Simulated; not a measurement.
A first try at a single point in a Gaussian basis of C3H5NO, SMILES COC1=NC1, using the program's Python interface.

`c3h5no.py`:
```python
'''Electronic structure of the C3H5NO molecule.'''

import dft
import numpy as np

geometry = (
    dft.Crystal.molecule()
    .atom('C', (-1.3432, -1.0577, -0.1881))
    .atom('O', (-0.8718, 0.2184, 0.2848))
    .atom('C', (0.3927, 0.3392, 0.0581))
    .atom('N', (1.5029, -0.2254, -0.4176))
    .atom('C', (1.3927, 1.2846, 0.3129))
    .atom('H', (-2.4642, -1.0191, 0.0118))
    .atom('H', (-1.2253, -1.0884, -1.2792))
    .atom('H', (-0.8811, -1.8417, 0.3037))
    .atom('H', (1.9626, 1.281, 1.2897))
    .atom('H', (1.6178, 2.0579, -0.373))
)

setup = geometry.calculation()
setup = setup.basis(gaussian='def2-SVP')
setup = setup.functional('pbe0', dispersion='d4')
setup = setup.spin('collinear', total=1)
setup = setup.forces()
out = setup.run(threads=1)
rep = out.report

print(f'E = {rep["free_energy_ev"]:.6f} eV = {rep["free_energy_ev"] / 27.211386246:.7f} Ha')
print('converged:', rep['converged'], ' doubts:', rep['published_state_doubts'] or 'none')

state = rep['mean_field']['state']
print(f'mean field: {state["energy"]["hartree"]:.7f} Ha, <S^2> = {abs(state["spin_squared"]):.4f}, stability: {state.get("stability", {}).get("kind")}')

symbols = [site.symbol for site in geometry.cartesian_sites]
print('forces (eV/A)')
for symbol, f in zip(symbols, rep['forces_ev_ang']):
    print(f'  {symbol:2s} {f[0]:9.4f} {f[1]:9.4f} {f[2]:9.4f}')

charges = rep['charge_distribution']
print('dipole moment', round(4.803205 * float(np.linalg.norm(charges['dipole_moment_e_ang'])), 3), 'D')
print('Mulliken:', [(s, round(q, 3)) for s, q in zip(symbols, charges['mulliken_charges_e'])])
```

Output of `python c3h5no.py`:
```text
Traceback (most recent call last):
  File "c3h5no.py", line 25, in <module>
    out = setup.run(threads=1)
  ...
dft.GaussianBasisError: a molecule whose nuclei and cores have a total charge of 38 cannot have a net charge of 0 together with 1 unpaired electrons
```
(Library frames cut from the traceback.)

What is wrong, and how is it mended?

The fault: the count of unpaired electrons doesn't fit the count of electrons. Mended:

```diff
--- before
+++ after
@@ -22,3 +22,2 @@
 setup = setup.functional('pbe0', dispersion='d4')
-setup = setup.spin('collinear', total=1)
 setup = setup.forces()
```

The mended script runs so:

```console
$ python c3h5no.py
E = -6713.901782 eV = -246.7313396 Ha
converged: True  doubts: none
mean field: -246.7263833 Ha, <S^2> = 0.0000, stability: minimum
forces (eV/A)
  C    -3.3737    2.7920   -1.0607
  O    -0.2826   -1.2804   -0.3817
  C     3.7244   -1.4934   -1.2589
  N    -4.4177    2.8160    2.0662
  C     2.1960   -1.8491    1.1251
  H     1.2761   -0.3617   -0.0897
  H     0.2488   -0.2786   -0.0145
  H     1.2187   -1.9667    1.1711
  H    -0.7476    0.3263   -0.8032
  H     0.1578    1.2955   -0.7538
dipole moment 2.392 D
Mulliken: [('C', 0.123), ('O', -0.271), ('C', 0.18), ('N', -0.328), ('C', -0.063), ('H', 0.073), ('H', 0.068), ('H', 0.058), ('H', 0.088), ('H', 0.072)]
```

Total energies depend on the basis set; only differences at equal settings carry meaning. The geometry is a force-field or estimated start, not a minimum of this method, and the basis set is short of its limit. The whole script took 3.3 s on 1 thread of Intel(R) Xeon(R) Platinum 8488C (Sapphire Rapids), with other jobs on the host, peak memory 0.25 GiB.

(Lines on the test bed's own set-up are left out of the output.)
